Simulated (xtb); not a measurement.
**CH4BO (SMILES C[B]O) at GFN1-xTB**

What is the vertical doublet–quartet gap of CH4BO at GFN1-xTB? 

The results are computed with xtb 6.7.1 later snapshot.

10 further runs of the same task are left out: 10 set aside as unsound or not needed.

## 1. The system as given

CH4BO has 7 atoms, charge 0, and is taken as a doublet. As SMILES, `C[B]O`. The shape is that of a GFN2-xTB optimisation. This is one conformer, not always the lowest.

Bond lengths: C1–B2 1.595 Å, B2–O3 1.317 Å, C1–H4 1.094 Å, C1–H5 1.087 Å, C1–H6 1.089 Å, O3–H7 0.969 Å. Angles: C1–B2–O3 125.5°, B2–C1–H4 111.7°, B2–C1–H5 112.9°, B2–C1–H6 110.2°, B2–O3–H7 122.0°, H4–C1–H5 107.6°, H4–C1–H6 107.5°, H5–C1–H6 106.5°.

## 2. Energy and gradient at GFN1-xTB

The input, input.inp:

```
$chrg 0
$spin 1
$end
```

The input, struc.tmol:

```
$coord
     -1.171932553448      0.813678274741     -0.522282506324  c
      1.771769419927      0.728243756647      0.121263725417  b
      2.995197010271     -1.239641440493      1.029201539255  o
     -2.013937822797     -1.075027397777     -0.509300087848  h
     -1.565165662721      1.657932318179     -2.353805066311  h
     -2.173298426887      1.947891894742      0.872543243523  h
      2.157368035657     -2.833077406039      1.362379152288  h
$end
```

Started as:

```console
xtb struc.tmol --grad --gfn 1 --json -I input.inp > struc.out
```

What it wrote:

```text
* xtb version 6.7.1
[...]
          :  # basis functions                  20          :
[...]
          :  # electrons                        17          :
[...]
          :  Hamiltonian                  GFN1-xTB          :
[...]
          :  net charge                          0          :
          :  unpaired electrons                  1          :
[...]
   *** convergence criteria satisfied after 10 iterations ***
[...]
         ::                     SUMMARY                     ::
         :::::::::::::::::::::::::::::::::::::::::::::::::::::
         :: total energy             -10.337372949061 Eh    ::
         :: gradient norm              0.041184802692 Eh/a0 ::
         :: HOMO-LUMO gap              2.856444054554 eV    ::
         ::.................................................::
         :: SCC energy               -10.443932489972 Eh    ::
         :: -> electrostatic           0.034638617802 Eh    ::
         :: repulsion energy           0.107876939943 Eh    ::
         :: dispersion energy         -0.001317399032 Eh    ::
         :: halogen bond corr.         0.000000000000 Eh    ::
         :: add. restraining           0.000000000000 Eh    ::
         :: total charge              -0.000000000000 e     ::
         :::::::::::::::::::::::::::::::::::::::::::::::::::::
[...]
         9        1.0000           -0.2983681              -8.1190 (HOMO)
        10                         -0.1933957              -5.2626 (LUMO)
[...]
     #   Z sym  total        # sym  WBO       # sym  WBO       # sym  WBO
 ---------------------------------------------------------------------------
     1   6      3.965 --     2      1.019     5      0.977     6      0.969
                             4      0.967
     2   5      2.447 --     3      1.291     1      1.019
     3   8      2.165 --     2      1.291     7      0.833
     4   1      1.005 --     1      0.967
     5   1      1.022 --     1      0.977
     6   1      1.018 --     1      0.969
     7   1      0.895 --     3      0.833
 ---------------------------------------------------------------------------
[...]
          | TOTAL ENERGY              -10.337372949061 Eh   |
          | GRADIENT NORM               0.041184802692 Eh/α |
          | HOMO-LUMO GAP               2.856444054554 eV   |
           -------------------------------------------------
[...]
```

Standard error:

```text
normal termination of xtb
```

It took 0.018 s on 1 thread of Arm Neoverse V1, shared host.

## 3. The quartet at the same level

The input, .CHRG:

```
0
```

The input, .UHF:

```
3
```

The input, in.coord:

```
$coord angs
    -0.6201600     0.4305800    -0.2763800  C
     0.9375800     0.3853700     0.0641700  B
     1.5849900    -0.6559900     0.5446300  O
    -1.0657300    -0.5688800    -0.2695100  H
    -0.8282500     0.8773400    -1.2455800  H
    -1.1500600     1.0307800     0.4617300  H
     1.1416300    -1.4992000     0.7209400  H
$end
```

Started as:

```console
xtb --gfn 1 --grad -- in.coord > run.log
```

What it wrote:

```text
* xtb version 6.7.1
[...]
          :  # basis functions                  20          :
[...]
          :  # electrons                        17          :
[...]
          :  Hamiltonian                  GFN1-xTB          :
[...]
          :  net charge                          0          :
          :  unpaired electrons                  3          :
[...]
   *** convergence criteria satisfied after 9 iterations ***
[...]
         ::                     SUMMARY                     ::
         :::::::::::::::::::::::::::::::::::::::::::::::::::::
         :: total energy             -10.042356483601 Eh    ::
         :: gradient norm              0.198333598955 Eh/a0 ::
         :: HOMO-LUMO gap              0.690217183925 eV    ::
         ::.................................................::
         :: SCC energy               -10.148916024515 Eh    ::
         :: -> electrostatic           0.034204853882 Eh    ::
         :: repulsion energy           0.107876939946 Eh    ::
         :: dispersion energy         -0.001317399032 Eh    ::
         :: halogen bond corr.         0.000000000000 Eh    ::
         :: add. restraining           0.000000000000 Eh    ::
         :: total charge               0.000000000000 e     ::
         :::::::::::::::::::::::::::::::::::::::::::::::::::::
[...]
        10        1.0000           -0.1674890              -4.5576 (HOMO)
        11        0.0000           -0.1421239              -3.8674 (LUMO)
[...]
     #   Z sym  total        # sym  WBO       # sym  WBO       # sym  WBO
 ---------------------------------------------------------------------------
     1   6      3.618 --     4      0.973     5      0.958     6      0.957
                             2      0.562     3      0.163
     2   5      1.984 --     3      1.132     1      0.562     6      0.112
     3   8      2.162 --     2      1.132     7      0.836     1      0.163
     4   1      1.016 --     1      0.973
     5   1      1.083 --     1      0.958
     6   1      1.097 --     1      0.957     2      0.112
     7   1      0.898 --     3      0.836
 ---------------------------------------------------------------------------
[...]
          | TOTAL ENERGY              -10.042356483601 Eh   |
          | GRADIENT NORM               0.198333598955 Eh/α |
          | HOMO-LUMO GAP               0.690217183925 eV   |
           -------------------------------------------------
[...]
```

Standard error:

```text
normal termination of xtb
```

It took 0.018 s on 1 thread of Arm Neoverse V1, shared host.

## 4. Results

At GFN1-xTB:

```
                                        quantity         value
                           doublet: total energy  -10.33737 Eh
                          doublet: dipole moment        2.35 D
            doublet: HOMO energy (partly filled)      -8.12 eV
                            doublet: LUMO energy      -5.26 eV
                      doublet: dispersion energy  -3.46 kJ/mol
               doublet: largest force on an atom    1.624 eV/Å
                           quartet: total energy  -10.04236 Eh
                          quartet: dipole moment        4.01 D
            quartet: HOMO energy (partly filled)      -4.56 eV
                            quartet: LUMO energy      -3.87 eV
                      quartet: dispersion energy  -3.46 kJ/mol
               quartet: largest force on an atom    7.242 eV/Å
vertical energy of the quartet above the doublet      8.028 eV
```

In words: The method runs without spin polarisation, so open shells lack the exchange term that lowers high spin: such gaps come out too high and can have the wrong sign. The largest force (doublet) is 1.62 eV/Å: the shape isn't a stationary point for this species at this level. At this shape the quartet lies 8.03 eV (185 kcal/mol) above the doublet.
